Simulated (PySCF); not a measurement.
# How the method moves the gas-phase deprotonation enthalpies of isobutyraldehyde

Structure: `CC(C)C=O` (C4H8O). Coordinates in Å; atoms count from 1 in this order:
```
C    -0.3332    1.3601   -0.0268
C     0.1300   -0.0443   -0.4142
C    -0.8478   -1.1162    0.0653
C     1.4881   -0.2994    0.1889
O     2.5011   -0.4938   -0.4290
H    -0.3997    1.4717    1.0679
H    -1.3326    1.5616   -0.4411
H     0.3528    2.1321   -0.4064
H     0.2491   -0.1077   -1.5077
H    -0.5371   -2.1225   -0.2538
H    -1.8528   -0.9277   -0.3410
H    -0.9303   -1.1178    1.1646
H     1.5031   -0.2935    1.3131
```

All levels share the PBE0-D3(BJ)/ma-def2-SVP structures and the PBE0-D3(BJ)/ma-def2-SVP thermal terms; only the single-point energies (PySCF) change. Values are gas-phase deprotonation enthalpies (298 K, kJ/mol).

At TPSSh-D3(BJ)/pcseg-1 (grid 3):
```csv
quantity,value
C2,1533
C4,1681
```

What does ωB97X-D3(BJ)/ma-def2-TZVP give?

C2: 1539 (change 6); C4: 1654 (change -27).

Note: pcseg-1 is a small basis, whose errors can reach tens of kJ/mol; C1 is not listed: the run failed or kept an imaginary mode, or the ion rearranged or equalled another; pcseg-1 has no diffuse functions and serves anions poorly.

Timing: of two timed runs behind this (inputs of 13 atoms), the shorter needed 23 s of wall time and the longer 14 min, on one thread of Arm Neoverse V1. The hosts were shared with other jobs.
